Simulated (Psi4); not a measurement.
**CHClFN (SMILES [H]/N=C(/F)Cl) at LC-BOP/cc-pVTZ-F12 (density fitting)**

What is the vertical singlet–triplet gap of CHClFN at LC-BOP/cc-pVTZ-F12 (density fitting)? 

The results are computed with Psi4 1.11.

1 further run of the same task is left out (it didn't finish).

**1. Starting point**

The species is CHClFN (5 atoms), meant as a singlet with charge 0. SMILES: `[H]/N=C(/F)Cl`. The shape is that of a PBE0-D4/def2-TZVP optimisation.

Bond lengths: N1–C2 1.237 Å, C2–F3 1.314 Å, C2–Cl4 1.729 Å, N1–H5 1.013 Å. Angles: N1–C2–F3 121.4°, N1–C2–Cl4 128.7°, F3–C2–Cl4 110.0°, C2–N1–H5 112.7°.

**2. The charge distribution at LC-BOP/cc-pVTZ-F12 (density fitting)**

Input file calc.in:

```
memory 1600 mb

molecule molecule1 {
  0 1
  N      0.60679106     1.77728742     0.51854085
  C      0.26059323    -0.51891879     0.24282981
  F      1.53124508    -2.18716902     1.57244111
  Cl    -1.80185386    -2.04411675    -1.78238968
  H     -0.50266715     2.83383330    -0.62984572
  units bohr
  no_reorient
  no_com
}

set basis cc-pVTZ-F12
set scf_type df

e, wfn = energy("lc-bop", return_wfn=True)
oeprop(wfn, "WIBERG_LOWDIN_INDICES", "DIPOLE", "ESP_AT_NUCLEI")
```

The run is started by

```
psi4 -i calc.in -o calc.out -n 1
```

calc.out:

```text
[...]
  Running in c1 symmetry.
[...]
  Nuclear repulsion =  151.881150928917663
[...]
  Multiplicity = 1
[...]
  Nalpha       = 20
  Nbeta        = 20
[...]
    Number of basis functions: 239
[...]
   @DF-RKS iter   1:  -652.71265913836191   -2.30066e-01   3.13472e-03 DIIS/ADIIS
[...]
   @DF-RKS iter   9:  -652.91338137986600   -2.70351e-07   5.49859e-07 DIIS
[...]
    Orbital Energies [Eh]
    ---------------------
    Doubly Occupied:
       1A   -100.980244     2A    -24.558667     3A    -14.250565
       4A    -10.340458     5A     -9.467336     6A     -7.293532
       7A     -7.282666     8A     -7.281872     9A     -1.436296
      10A     -1.133338    11A     -1.044447    12A     -0.806950
      13A     -0.715747    14A     -0.677379    15A     -0.671880
      16A     -0.584403    17A     -0.527271    18A     -0.500619
      19A     -0.451258    20A     -0.449432
[...]
  @DF-RKS Final Energy:  -652.91338137986600
   => Energetics <=
    Nuclear Repulsion Energy =            151.8811509289176627
    One-Electron Energy =               -1202.0938287913734257
    Two-Electron Energy =                 438.5446323220701288
    DFT Exchange-Correlation Energy =     -41.2453358394802194
    Empirical Dispersion Energy =           0.0000000000000000
    VV10 Nonlocal Energy =                  0.0000000000000000
    Total Energy =                       -652.9133813798659958
[...]
 Multipole Moments:
 ------------------------------------------------------------------------------------
     Multipole            Electronic (a.u.)      Nuclear  (a.u.)        Total (a.u.)
 ------------------------------------------------------------------------------------
 L = 1.  Multiply by 2.5417464519 to convert [e a0] to [Debye]
 Dipole X            :         11.0270321          -11.5418803           -0.5148481
 Dipole Y            :         42.3652712          -42.2731734            0.0920977
 Dipole Z            :         11.1713568          -11.6917355           -0.5203787
 Magnitude           :                                                    0.7377971
[...]
```

Wall time 12 s (1 thread of INTEL XEON PLATINUM 8581C at 2.30GHz (Emerald Rapids), shared host); peak memory 1.2 GiB.

**3. The triplet, same level**

Input file calc.dat:

```
memory 1600 mb

molecule mol {
  0 3
  N
  C 1 R2
  F 2 R3 1 A3
  Cl 2 R4 1 A4 3 D4
  H 1 R5 2 A5 3 D5

  R2 = 1.237464
  R3 = 1.313967
  A3 = 121.38746
  R4 = 1.729481
  A4 = 128.66182
  D4 = -179.99584
  R5 = 1.013202
  A5 = 112.66498
  D5 = 179.99916
  no_reorient
  no_com
}

set {
  basis cc-pVTZ-F12
  reference uks
  scf_type df
}

E, wfn = energy('lc-bop', return_wfn=True)
oeprop(wfn, 'WIBERG_LOWDIN_INDICES', 'DIPOLE', 'ESP_AT_NUCLEI', title='LC-BOP')
```

The run is started by

```
psi4 calc.dat calc.out -n 1
```

calc.out:

```text
[...]
  Running in c1 symmetry.
[...]
  Nuclear repulsion =  151.881174132641007
[...]
  Multiplicity = 3
[...]
  Nalpha       = 21
  Nbeta        = 19
[...]
    Number of basis functions: 239
[...]
   @DF-UKS iter   1:  -652.35645124928112    1.26141e-01   3.47042e-03 DIIS/ADIIS
[...]
   @DF-UKS iter  14:  -652.70105655605585   -7.30569e-08   3.56294e-07 DIIS
[...]
   @S^2 Observed:                2.008282071E+00
[...]
    Orbital Energies [Eh]
    ---------------------
    Alpha Occupied:
       1A   -100.972343     2A    -24.524444     3A    -14.319995
       4A    -10.264152     5A     -9.457145     6A     -7.284271
       7A     -7.272714     8A     -7.271661     9A     -1.403643
      10A     -1.164125    11A     -1.038900    12A     -0.808432
      13A     -0.718553    14A     -0.689382    15A     -0.667077
      16A     -0.588463    17A     -0.543842    18A     -0.540675
      19A     -0.481698    20A     -0.474868    21A     -0.237929
    Alpha Virtual:
      22A      0.040207    23A      0.059773    24A      0.073275
      25A      0.076493    26A      0.091079    27A      0.110436
[...]
  @DF-UKS Final Energy:  -652.70105655605585
   => Energetics <=
    Nuclear Repulsion Energy =            151.8811741326410072
    One-Electron Energy =               -1202.2591028841875413
    Two-Electron Energy =                 438.9555789576015172
    DFT Exchange-Correlation Energy =     -41.2787067621109571
    Empirical Dispersion Energy =           0.0000000000000000
    VV10 Nonlocal Energy =                  0.0000000000000000
    Total Energy =                       -652.7010565560558462
[...]
 Multipole Moments:
 ------------------------------------------------------------------------------------
     Multipole            Electronic (a.u.)      Nuclear  (a.u.)        Total (a.u.)
 ------------------------------------------------------------------------------------
 L = 1.  Multiply by 2.5417464519 to convert [e a0] to [Debye]
 Dipole X            :         -0.0000065            0.0000376            0.0000311
 Dipole Y            :         -0.5033189            1.0049000            0.5015811
 Dipole Z            :          2.0895357           -2.7940549           -0.7045192
 Magnitude           :                                                    0.8648300
[...]
```

Wall time 23 s (1 thread of INTEL XEON PLATINUM 8581C at 2.30GHz (Emerald Rapids), shared host); peak memory 1.2 GiB.

**4. Summary of results**

At LC-BOP/cc-pVTZ-F12 (density fitting):

```
                                        quantity          value
                           singlet: total energy  -652.91338 Eh
                          singlet: dipole moment         1.88 D
                            singlet: HOMO energy      -12.23 eV
                            singlet: LUMO energy        1.15 eV
                          singlet: HOMO–LUMO gap       13.38 eV
                           triplet: total energy  -652.70106 Eh
                          triplet: dipole moment         2.20 D
     triplet: HOMO energy (highest over α and β)       -6.47 eV
      triplet: LUMO energy (lowest over α and β)       -3.76 eV
                                   triplet: ⟨S²⟩          2.008
vertical energy of the triplet above the singlet       5.778 eV
```

At this shape the triplet lies 5.78 eV (557 kJ/mol) above the singlet.
